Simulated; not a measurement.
**Molecular dynamics of C₂H₅F**

The input (input.yaml):

```yaml
crystal:
  periodic: [false, false, false]
  atoms:
    - { symbol: C, position_ang: [-0.444514, 0.590575, -0.261241] }
    - { symbol: C, position_ang: [0.402997, -0.604979, 0.237536] }
    - { symbol: F, position_ang: [1.685967, -0.188863, 0.547006] }
    - { symbol: H, position_ang: [-1.416472, 0.222712, -0.559664] }
    - { symbol: H, position_ang: [-0.006486, 1.031738, -1.215051] }
    - { symbol: H, position_ang: [-0.614404, 1.327332, 0.553056] }
    - { symbol: H, position_ang: [0.495026, -1.382317, -0.499836] }
    - { symbol: H, position_ang: [-0.085284, -1.096051, 1.141453] }
basis:
  gaussian: { orbitals: "6-31G*" }
hamiltonian:
  xc: blyp
  dispersion: d4
md:
  timestep: 1.0
  n_steps: 150
  ensemble: nvt_nose_hoover
  temperature: 300.0
  initial_velocities: maxwell_boltzmann
  seed: 586255
  nose_hoover: { tau: 100.0, chain_length: 1 }
scf:
  lower_state_search: "off"
```

Command:

```bash
$ dft run input.yaml --threads 1 --pin off --max-ram 2048MiB --backend cpu --events-out ev --progress --plain --runs-dir out
```

It goes on from the last frame of an earlier run, with new velocities.

Output, in part (step lines, the closing report, with atoms numbered from 0):

```
md step     0: t =     0.00 fs  T =   300.0 K  F+E_penalty+E_count = -4870.59113051 eV  E_kin = 0.232668 eV  conserved = -4870.35846251 eV  (15 SCF iters)
[... lines left out ...]
Total energy: -4870.45519036 eV, -178.9859269327 hartree
Atom 0 at    -0.406872     0.560070    -0.257237 Å, force    -1.579639     0.464849     1.294360 eV/Å
Atom 1 at     0.363719    -0.591578     0.242892 Å, force     1.926672    -1.030786    -1.797847 eV/Å
Atom 2 at     1.677481    -0.177437     0.542366 Å, force     0.196355    -0.127554     0.368983 eV/Å
Atom 3 at    -1.395210     0.102280    -0.471063 Å, force    -0.172390     0.849906    -0.280217 eV/Å
Atom 4 at     0.032228     1.058387    -1.083107 Å, force     0.537503     0.045443    -1.623123 eV/Å
Atom 5 at    -0.471884     1.399089     0.468376 Å, force    -0.401598    -0.498273     0.325291 eV/Å
Atom 6 at     0.451059    -1.360928    -0.601409 Å, force    -0.096135     0.508121     0.759266 eV/Å
Atom 7 at    -0.064382    -1.106961     1.083094 Å, force    -0.410768    -0.211706     0.953286 eV/Å
Dipole moment:    -0.320408    -0.054581    -0.077519 e Å
```

The steps, from the saved trajectory:

```json
{"time (fs)": "0.0", "T (K)": "300", "potential energy less start (eV)": "0.000", "conserved less start (meV/atom)": "0.00"}
{"time (fs)": "5.0", "T (K)": "235", "potential energy less start (eV)": "0.052", "conserved less start (meV/atom)": "0.19"}
{"time (fs)": "10.0", "T (K)": "205", "potential energy less start (eV)": "0.075", "conserved less start (meV/atom)": "0.16"}
{"time (fs)": "15.0", "T (K)": "175", "potential energy less start (eV)": "0.100", "conserved less start (meV/atom)": "0.24"}
{"time (fs)": "20.0", "T (K)": "287", "potential energy less start (eV)": "0.014", "conserved less start (meV/atom)": "0.27"}
{"time (fs)": "25.0", "T (K)": "246", "potential energy less start (eV)": "0.045", "conserved less start (meV/atom)": "0.11"}
{"time (fs)": "30.0", "T (K)": "182", "potential energy less start (eV)": "0.097", "conserved less start (meV/atom)": "0.24"}
{"time (fs)": "35.0", "T (K)": "217", "potential energy less start (eV)": "0.071", "conserved less start (meV/atom)": "0.21"}
{"time (fs)": "40.0", "T (K)": "327", "potential energy less start (eV)": "-0.013", "conserved less start (meV/atom)": "0.03"}
{"time (fs)": "45.0", "T (K)": "242", "potential energy less start (eV)": "0.056", "conserved less start (meV/atom)": "0.21"}
{"time (fs)": "50.0", "T (K)": "133", "potential energy less start (eV)": "0.143", "conserved less start (meV/atom)": "0.32"}
{"time (fs)": "55.0", "T (K)": "236", "potential energy less start (eV)": "0.066", "conserved less start (meV/atom)": "0.39"}
{"time (fs)": "60.0", "T (K)": "254", "potential energy less start (eV)": "0.057", "conserved less start (meV/atom)": "0.64"}
{"time (fs)": "65.0", "T (K)": "202", "potential energy less start (eV)": "0.100", "conserved less start (meV/atom)": "0.52"}
{"time (fs)": "70.0", "T (K)": "154", "potential energy less start (eV)": "0.139", "conserved less start (meV/atom)": "0.44"}
{"time (fs)": "75.0", "T (K)": "275", "potential energy less start (eV)": "0.047", "conserved less start (meV/atom)": "0.35"}
{"time (fs)": "80.0", "T (K)": "343", "potential energy less start (eV)": "-0.005", "conserved less start (meV/atom)": "-0.15"}
{"time (fs)": "85.0", "T (K)": "242", "potential energy less start (eV)": "0.078", "conserved less start (meV/atom)": "0.07"}
{"time (fs)": "90.0", "T (K)": "248", "potential energy less start (eV)": "0.076", "conserved less start (meV/atom)": "0.04"}
{"time (fs)": "95.0", "T (K)": "298", "potential energy less start (eV)": "0.040", "conserved less start (meV/atom)": "-0.05"}
{"time (fs)": "100.0", "T (K)": "334", "potential energy less start (eV)": "0.021", "conserved less start (meV/atom)": "0.40"}
{"time (fs)": "105.0", "T (K)": "147", "potential energy less start (eV)": "0.173", "conserved less start (meV/atom)": "0.68"}
{"time (fs)": "110.0", "T (K)": "198", "potential energy less start (eV)": "0.138", "conserved less start (meV/atom)": "0.79"}
{"time (fs)": "115.0", "T (K)": "234", "potential energy less start (eV)": "0.118", "conserved less start (meV/atom)": "1.04"}
{"time (fs)": "120.0", "T (K)": "243", "potential energy less start (eV)": "0.114", "conserved less start (meV/atom)": "0.70"}
{"time (fs)": "125.0", "T (K)": "256", "potential energy less start (eV)": "0.104", "conserved less start (meV/atom)": "0.13"}
{"time (fs)": "130.0", "T (K)": "257", "potential energy less start (eV)": "0.109", "conserved less start (meV/atom)": "0.33"}
{"time (fs)": "135.0", "T (K)": "422", "potential energy less start (eV)": "-0.018", "conserved less start (meV/atom)": "-0.27"}
{"time (fs)": "140.0", "T (K)": "355", "potential energy less start (eV)": "0.042", "conserved less start (meV/atom)": "-0.06"}
{"time (fs)": "145.0", "T (K)": "282", "potential energy less start (eV)": "0.108", "conserved less start (meV/atom)": "0.39"}
{"time (fs)": "150.0", "T (K)": "251", "potential energy less start (eV)": "0.136", "conserved less start (meV/atom)": "0.31"}
```

The run went to its last step. The conserved energy stayed within 1.2 meV per atom of its start (net change 0.31 meV per atom), so the integration is sound. The mean temperature of the second half is 13 % below the set value. A run of 0.15 ps of so small a system gives no equilibrium averages.

The same pairs are bonded in the first frame and the last. Pairs count as bonded within 1.25 times the sum of covalent radii (0.12 Å more for H–H).

Last frame:

```xyz
8
Properties=species:S:1:pos:R:3
C -0.407 0.560 -0.257
C 0.364 -0.592 0.243
F 1.677 -0.177 0.542
H -1.395 0.102 -0.471
H 0.032 1.058 -1.083
H -0.472 1.399 0.468
H 0.451 -1.361 -0.601
H -0.064 -1.107 1.083
```

The run took 2 min on 1 thread of Arm Neoverse V1 (shared host), peak memory 0.081 GiB.
